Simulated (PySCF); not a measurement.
Species: C5H5N.
Geometry (GFN2-xTB, Å), atoms numbered from 1 in this order:
```
atom  x, y, z in Å
N1    -2.451    0.606   -3.571
C2    -1.896    0.252   -2.629
C3    -1.237   -0.209   -1.496
C4    -1.642   -0.256   -0.044
C5    -0.380    0.430   -0.438
C6     0.182   -0.668   -1.273
H7    -1.583   -1.212    0.462
H8    -2.482    0.354    0.267
H9    -0.059    1.441   -0.300
H10    0.329   -1.644   -0.825
H11    0.920   -0.414   -2.024
```

The closed-shell SCF was solved with PySCF and density fitting under several settings on one GFN2-xTB geometry (grid level 2 and gas phase unless stated).

| settings | basis functions | SCF cycles | E (Eh) | HOMO (eV) | LUMO (eV) | dipole (D) |
| --- | --- | --- | --- | --- | --- | --- |
| PBE0/pcSseg-1 | 127 | 14 | -247.8708 | -7.72 | 0.17 | 4.21 |
| PBE0/def2-SVPD | 160 | 14 | -247.7324 | -7.74 | 0.08 | 4.30 |
| PBE0/6-311+G(2d,p), energy threshold 1e-08 Eh | 192 | 9 | -247.9667 | -7.70 | 0.05 | 4.35 |
| OLYP/6-311+G(2d,p), energy threshold 1e-07 Eh | 192 | 9 | -248.1849 | -6.42 | -0.80 | 4.27 |

Estimate the rows for these settings: (1) PBE0/6-31G*, start guess atom; (2) PBE0/pcSseg-0, IEF-PCM acetone, energy threshold 1e-06 Eh, damping 0.2 at the start, DIIS from the seventh cycle; (3) LDA/def2-SVPD.

| settings | basis functions | SCF cycles | E (Eh) | HOMO (eV) | LUMO (eV) | dipole (D) |
| --- | --- | --- | --- | --- | --- | --- |
| PBE0/6-31G*, start guess atom | 94 | 10 | -247.8978 | -7.46 | 0.51 | 4.12 |
| PBE0/pcSseg-0, IEF-PCM acetone, energy threshold 1e-06 Eh, damping 0.2 at the start, DIIS from the seventh cycle | 64 | 14 | -247.3238 | -7.83 | 0.15 | 5.31 |
| LDA/def2-SVPD | 160 | 15 | -245.8056 | -6.77 | -1.18 | 4.32 |

Over all rows, what range does the HOMO–LUMO gap span?

From 5.59 eV (LDA/def2-SVPD) to 7.98 eV (PBE0/pcSseg-0, IEF-PCM acetone, energy threshold 1e-06 Eh, damping 0.2 at the start, DIIS from the seventh cycle). The functional of the narrowest has no exact exchange, that of the widest 25 % exact exchange.

Compare two rows with the functional PBE0: PBE0/6-311+G(2d,p), energy threshold 1e-08 Eh and PBE0/6-31G*, start guess atom. Which energy is lower, and by how much?

PBE0/6-311+G(2d,p), energy threshold 1e-08 Eh (192 functions) lies 0.0689 Eh or 43 kcal/mol below PBE0/6-31G*, start guess atom (94 functions).

Cycle counts include a coarse-grid stage where the run had one. All basis functions are spherical, in the Pople sets too. Geometry: GFN2-xTB; no vibrations or thermal averaging.

Cost: 7 timed runs behind this (inputs of 11 atoms) took 5.6 to 22 s of wall time each (median 20 s), on one thread of Arm Neoverse V1. Of these: PBE0/pcSseg-0 NMR shielding, 5.7 s; TDDFT LDA/def2-SVPD, 13 s; PBE0/pcSseg-1 NMR shielding, 20 s; PBE0/6-311+G(2d,p) NMR shielding, 21 s; OLYP/6-311+G(2d,p) indirect spin-spin coupling, 21 s; TDDFT PBE0/def2-SVPD, 22 s. This isn't a like-for-like benchmark. The hosts were shared with other jobs.
